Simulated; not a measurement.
**Y-Sn(OH)3: computed trends**

13 gas-phase species were relaxed and their properties computed with B3LYP-D3(BJ)/def2-TZVP // PBE0-D3(BJ)/def2-SVP. The level after // gave the geometry. B3LYP has the VWN-RPA correlation part, as in Gaussian.

Orbital energies are measured against the vacuum level. The ionisation energy is E(N − 1) − E(N) at the parent's geometry. In the def2 sets, heavy atoms carry core potentials.

A: `[OH][Sn]([OH])[OH]` (7 atoms, charge 0, multiplicity 2)
B: `[CH3][Sn]([OH])([OH])[OH]` (11 atoms, charge 0, multiplicity 1)
C: `C[CH2][Sn]([OH])([OH])[OH]` (14 atoms, charge 0, multiplicity 1)
D: `C[CH](C)[Sn]([OH])([OH])[OH]` (17 atoms, charge 0, multiplicity 1)
E: `CCC[CH2][Sn]([OH])([OH])[OH]` (20 atoms, charge 0, multiplicity 1)
F: `C[C](C)(C)[Sn]([OH])([OH])[OH]` (20 atoms, charge 0, multiplicity 1)
G: `C=C[CH2][Sn]([OH])([OH])[OH]` (15 atoms, charge 0, multiplicity 1)
H: `[OH][Sn]([OH])([OH])[CH2]c1ccccc1` (21 atoms, charge 0, multiplicity 1)
I: `[OH][Sn]([OH])([OH])[c]1ccccc1` (18 atoms, charge 0, multiplicity 1)
J: `[OH][Sn]([OH])([OH])[C](F)(F)F` (11 atoms, charge 0, multiplicity 1)
K: `[OH][Sn]([OH])([OH])[CH2]C(F)(F)F` (14 atoms, charge 0, multiplicity 1)
L: `[OH][Sn]([OH])([OH])[CH]1CCCC1` (21 atoms, charge 0, multiplicity 1)
M: `C=CC[CH2][Sn]([OH])([OH])[OH]` (18 atoms, charge 0, multiplicity 1)

```tsv
species	HOMO (eV)	LUMO (eV)	HOMO–LUMO gap (eV)	vertical ionisation energy (Delta-SCF) (eV)
A	–	–	–	–
B	-8.13	-1.26	6.86	10.26
C	-7.87	-1.24	6.63	9.88
D	-7.62	-1.24	6.38	9.55
E	-7.81	-1.20	6.61	9.67
F	-7.43	-1.27	6.16	9.28
G	-7.10	-1.47	5.63	9.10
H	-6.88	-1.55	5.32	8.65
I	-7.47	-1.29	6.18	9.43
J	-8.63	-2.10	6.54	10.74
K	-8.60	-1.68	6.92	10.69
L	-7.69	-1.18	6.51	9.54
M	-7.40	-1.35	6.05	9.29
```

The HOMO runs from -8.63 eV (J) to -6.88 eV (H), a spread of 1.75 eV. The LUMO runs from -2.10 eV (J) to -1.18 eV (L), a spread of 0.92 eV. The HOMO–LUMO gap runs from 5.32 eV (H) to 6.92 eV (K), a spread of 1.60 eV. The vertical ionisation energy (Delta-SCF) runs from 8.65 eV (H) to 10.74 eV (J), a spread of 2.09 eV. The vertical ionisation energy (Delta-SCF) plus ε(HOMO) averages 1.95 eV, a measure of how far orbital energies of this functional are from removal energies.

PBE-D3(BJ)/def2-TZVP // PBE0-D3(BJ)/def2-SVP minus the first level at the same geometries, species by species (eV):

| species | HOMO–LUMO gap | vertical ionisation energy (Delta-SCF) |
|---|---|---|
| A | – | – |
| B | -1.94 | -0.58 |
| C | -1.85 | -0.55 |
| D | -1.77 | -0.51 |
| E | -1.83 | -0.57 |
| F | -1.71 | -0.46 |
| G | -1.53 | -0.35 |
| H | -1.40 | -0.25 |
| I | -1.38 | -0.40 |
| J | -1.94 | -0.70 |
| K | -2.04 | -0.63 |
| L | -1.80 | -0.52 |
| M | -1.55 | -0.49 |

The mean shift of the HOMO–LUMO gap is -1.73 eV. The mean shift of the vertical ionisation energy (Delta-SCF) is -0.50 eV. Orbital gaps move far more with the share of exact exchange than differences of total energies do.

Derived quantity: electronic energy of homolysis of the metal–ligand bond (relaxed doublet parts, no counterpoise, zero-point or spin–orbit term), in kcal/mol. Level 1: B3LYP-D3(BJ)/def2-TZVP // PBE0-D3(BJ)/def2-SVP. Level 2: CAM-B3LYP-D3(BJ)/def2-TZVP // PBE0-D3(BJ)/def2-SVP. Level 3: PBE-D3(BJ)/def2-TZVP // PBE0-D3(BJ)/def2-SVP.

```tsv
case	level 1	level 2	level 3
allyl	47.9	50.9	48.4
benzyl	51.9	54.9	51.9
trifluoromethyl	54.4	57.4	54.7
tert-butyl	55.8	58.0	55.2
cyclopentyl	57.4	60.0	57.0
isopropyl	58.3	60.8	58.1
ethyl	61.8	64.7	62.2
but-3-enyl	62.7	65.5	62.9
n-butyl	62.7	65.6	63.0
2,2,2-trifluoroethyl	64.2	67.6	64.5
methyl	66.4	69.7	67.4
phenyl	73.2	76.4	71.8
```

At level 1 the values run from 47.9 to 73.2 kcal/mol. Level 2 differs from level 1 by 2.9 kcal/mol on average, and both put the cases in the same order.

Limits: lone species in the gas phase, one start for each with no search for lower structures at the DFT level, no frequency check at the DFT level, no zero-point, thermal or spin–orbit terms unless named.

Codes: unnamed code.
